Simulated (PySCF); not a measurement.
Telling isomers of C₅H₆ apart by NMR

No relativistic terms, one computed conformer, isolated molecule, fast rotation and ring inversion assumed for equivalent nuclei. Geometry: PBE0-D3(BJ)/def2-SVP; PBE0/pcSseg-1 with gauge-including orbitals; J couplings at B3LYP/pcJ-1 (spin–dipole term left out of most H,H and C,H couplings); PySCF 2.14.

References, each an isolated molecule treated in the same way: TMS for 1H (σref 31.27) and 13C (σref 184.41). Multiplet labels drop J under 1 Hz and among equivalent protons, and merge close values. Unscaled 3J(H,H) run several per cent high. Vicinal couplings that depend on rotamer populations or ring flexing (ring, CH–CH, X–H and H–F types) are those of the one conformer. Shifts are as computed. Against solution values, carbons near 30 ppm lie about +2 ppm off and those near 130 ppm about +5 ppm. Of 1309 compounds with measured shifts, 239 miss one by over three times the rms of a fit or turn the order of signals round; such compounds aren't used in these exercises.

(1) Tabulate the signals of `C=C1C=C1C`, `C=CC1C=C1` and their relative energies.

(2) What is the quickest way to tell C=C1C=C1C from C=CC1C=C1?

Answers

(1) 
```tsv
SMILES	carbon types	δC	δH	E rel. (kcal/mol)
C=C1C=C1C	2×C 1×CH 1×CH2 1×CH3	149.7, 132.5, 127.9, 62.0, 12.8	7.64 (d of quint, 1H), 3.79 (d, 1H), 3.76 (d, 1H), 2.26 (d, 3H)	0.0
C=CC1C=C1	4×CH 1×CH2	156.6, 123.5, 119.1, 25.1	7.44 (d, 2H), 5.55 (m, 1H), 5.27 (m, 1H), 5.23 (m, 1H), 2.14 (m, 1H)	5.9
```

Energies are electronic energies at PBE0/pcSseg-1 on these geometries, without zero-point or thermal terms, each for the one conformer computed, which needn't be the lowest.

(2) Count the carbon signals: 5 against 4. The first has a fully substituted alkene carbon (C) at 149.7 ppm, the second a three-membered-ring carbon (CH) at 25.1 ppm. Their most deshielded carbons lie at 149.7 and 156.6 ppm.

Wall-clock times with 11 atoms in the input: PBE0/pcSseg-1 NMR shielding (2 runs), 5.5 to 8.1 s each; B3LYP/pcJ-1 indirect spin-spin coupling (2 runs), 12 to 14 s each. They ran on one thread (processor not recorded). Each time covers all that its run computed.
